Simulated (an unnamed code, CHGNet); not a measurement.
## Chalcopyrite AgAlSe2: formation enthalpy by level of theory

No measured value is used here.

```json
[
 {"level (code)": "CHGNet-r²SCAN (CHGNet)", "value (eV/atom)": "___"},
 {"level (code)": "LDA (unnamed code)", "value (eV/atom)": "-0.573"},
 {"level (code)": "PBE (unnamed code)", "value (eV/atom)": "___"},
 {"level (code)": "PBEsol (unnamed code)", "value (eV/atom)": "-0.570"},
 {"level (code)": "r²SCAN (unnamed code)", "value (eV/atom)": "-0.740"},
 {"level (code)": "HSE06 (unnamed code)", "value (eV/atom)": "-0.771"}
]
```

Question: Complete the blanks.

Answer: 
- CHGNet-r²SCAN (CHGNet), value (eV/atom): -0.757
- PBE (unnamed code), value (eV/atom): -0.619

PBE, r²SCAN: an element that serves as reference relaxed to a cell well above its measured volume. Each level is taken at its own relaxed cell. Cutoffs and k meshes differ between the levels. The unnamed code's density-functional and Hartree–Fock values are scalar-relativistic unless marked +SOC, with PAW data made under PBE.

Machine-learned potentials (CHGNet-r²SCAN) are trained on DFT data, which may include these solids.
